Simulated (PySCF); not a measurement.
Isomers of C5H9Cl, one GFN2-xTB conformer each. Single-point energies are computed at PBE0/pcSseg-1 (PySCF, gas phase, no added dispersion term), electronic only.

```tsv
SMILES	GFN2-xTB relative energy (kcal/mol)
C/C=C(/C)CCl	24.1
C=C[C@H](Cl)CC	27.8
ClC1CCCC1	0.0
CC(C)=CCCl	23.5
C=C[C@@H](C)CCl	29.5
C/C=C\CCCl	28.3
C=C(C)CCCl	26.8
```

Conformers: `[CH3:1]/[CH:2]=[C:3](/[CH3:4])[CH2:5][Cl:6]` with C2–C3–C5–Cl6 -94°; `[CH2:1]=[CH:2][C@H:3]([Cl:4])[CH2:5][CH3:6]` with C1–C2–C3–Cl4 -113°, C2–C3–C5–C6 -175°; `[Cl:1][CH:2]1[CH2:3][CH2:4][CH2:5][CH2:6]1` with Cl1–C2–C3–C4 -94°, C2–C3–C4–C5 1°, C3–C4–C5–C6 -25°, C4–C5–C6–C2 39°; `[CH3:1][C:2]([CH3:3])=[CH:4][CH2:5][Cl:6]` with C2–C4–C5–Cl6 -80°; `[CH2:1]=[CH:2][C@@H:3]([CH3:4])[CH2:5][Cl:6]` with C1–C2–C3–C4 120°, C2–C3–C5–Cl6 174°; `[CH3:1]/[CH:2]=[CH:3]\[CH2:4][CH2:5][Cl:6]` with C2–C3–C4–C5 106°, C3–C4–C5–Cl6 178°; `[CH2:1]=[C:2]([CH3:3])[CH2:4][CH2:5][Cl:6]` with C1–C2–C4–C5 108°, C2–C4–C5–Cl6 -178°.

**Question.** What does PBE0/pcSseg-1 give for the same structures?

**Answer.** 
```
         SMILES  PBE0/pcSseg-1 E (Eh)  PBE0/pcSseg-1 (kcal/mol)  GFN2-xTB (kcal/mol)  point group
      ClC1CCCC1            -655.72190                       0.0                  0.0           C1
   C/C=C(/C)CCl            -655.69637                      16.0                 24.1           C1
     CC(C)=CCCl            -655.69538                      16.6                 23.5           C1
     C=C(C)CCCl            -655.69397                      17.5                 26.8           C1
     C/C=C\CCCl            -655.69316                      18.0                 28.3           C1
 C=C[C@H](Cl)CC            -655.69225                      18.6                 27.8           C1
C=C[C@@H](C)CCl            -655.69049                      19.7                 29.5           C1
```

Both levels put the same isomer lowest; measured from each level's own lowest isomer, the values differ by up to 10.3 kcal/mol (C/C=C\CCCl: 28.3 against 18.0). As drawn, the highest has a C=C bond outside aromatic rings, which the lowest lacks. Neighbours under 2.5 kcal/mol apart (C/C=C(/C)CCl and CC(C)=CCCl; CC(C)=CCCl and C=C(C)CCCl; C=C(C)CCCl and C/C=C\CCCl; C/C=C\CCCl and C=C[C@H](Cl)CC; others) can change places with a better method, another conformer or zero-point energy.

**Question.** Which frontier levels, dipoles and rotational constants go with these structures?

**Answer.** 
```
         SMILES  HOMO (eV, PBE0/pcSseg-1)  LUMO (eV)  dipole (D)      A, B, C (MHz)
      ClC1CCCC1                     -8.16       0.96        2.20   4832, 2243, 1994
   C/C=C(/C)CCl                     -7.11      -0.18        2.15   3499, 2006, 1432
     CC(C)=CCCl                     -7.08      -0.31        2.36   5639, 1456, 1345
     C=C(C)CCCl                     -7.45       0.06        2.14   7162, 1199, 1093
     C/C=C\CCCl                     -7.37       0.10        2.34  7718, 1068, 996.2
 C=C[C@H](Cl)CC                     -7.81      -0.26        2.10   3529, 2088, 1435
C=C[C@@H](C)CCl                     -7.75      -0.07        1.96   5866, 1423, 1246
```

Cost: 7 timed runs behind this (PBE0/pcSseg-1 NMR shielding; inputs of 15 atoms) took 16 to 30 s of wall time each (median 17 s), on one thread of Arm Neoverse N1 or Arm Neoverse V1 (where recorded). Some hosts were shared with other jobs, which can slow a run.
